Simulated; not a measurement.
# A rate constant, worked out

An elementary step of C3H9N, closed shell (C₃H₉N (CC(C)N) → C₃H₆ (C=CC) + NH₃; N–C, C–H broken or loosened, N–H formed or tightened). The start structure is the reactant molecule, and the electronic barrier above it is 3.176 eV by CCSD(T) at an estimated basis limit (MP2 extrapolated from triple and quadruple zeta, plus CCSD(T) − MP2 in triple zeta). Program: an electronic-structure code. Basis: def2-TZVPP and def2-QZVPP. Cores are frozen in the correlated methods. Extrapolation: Hartree–Fock as exp(−7.88 √X), correlation as X^−2.97. Harmonic wavenumbers at PBE0-D4/def2-TZVP, in cm⁻¹:

Start: 221, 267, 285, 362, 407, 472, 832, 843, 927, 965, 1005, 1046, 1164, 1210, 1268, 1372, 1379, 1407, 1415, 1476, 1481, 1487, 1500, 1654, 2942, 3041, 3045, 3113, 3116, 3126, 3131, 3517, 3601.

Saddle: 881i, 140, 249, 358, 376, 402, 562, 779, 788, 881, 941, 954, 1033, 1100, 1150, 1217, 1280, 1364, 1402, 1459, 1482, 1488, 1511, 1601, 2257, 3020, 3042, 3095, 3112, 3141, 3161, 3396, 3546.

Problem. Work out the transition-state-theory rate constant at 800 K from these numbers alone (harmonic vibrations; rotation, path degeneracy and anharmonicity left out), and the Wigner tunnelling factor. Use 1 cm⁻¹ = 1.2398 × 10⁻⁴ eV and k_B = 8.617 × 10⁻⁵ eV/K.

Solution. Zero-point energies, half the sums: start 53077/2 cm⁻¹ = 3.2904 eV; saddle, real modes only, 50287/2 cm⁻¹ = 3.1174 eV.
Barrier with zero-point energy: 3.176 + 3.1174 − 3.2904 = 3.0030 eV.
k_BT = 0.06894 eV, so the barrier is 43.56 k_BT.
Vibrational partition functions from the zero-point level, ln q = −Σ ln(1 − exp(−hν/k_BT)): start 7.264, saddle 7.526.
k = (k_BT/h) exp(ln q‡ − ln q) exp(−E0/k_BT), with log₁₀(k_BT/h in s⁻¹) = 13.22: log₁₀ k = 13.22 + (0.262 − 43.56)/2.3026 = -5.58, so k ≈ 3 × 10^(-6) s⁻¹.
Wigner factor: 1 + (hν‡/k_BT)²/24 = 1 + (1.58)²/24 = 1.10. A change of 1 kcal/mol (0.043 eV) in the barrier would change k by a factor of 1.9 at this temperature.

The T1 diagnostic stays at or below 0.013.

For scale, one of the runs: CCSD(T)/def2-TZVPP, 250 basis functions, launched by `dft run in.yaml --threads 4 --pin off --events-out ev --progress --plain --max-ram 9574MiB`. The run took 32 s on 4 CPU threads of an AMD EPYC 9R45 (shared host), with 5.6 GiB of host memory at its peak.
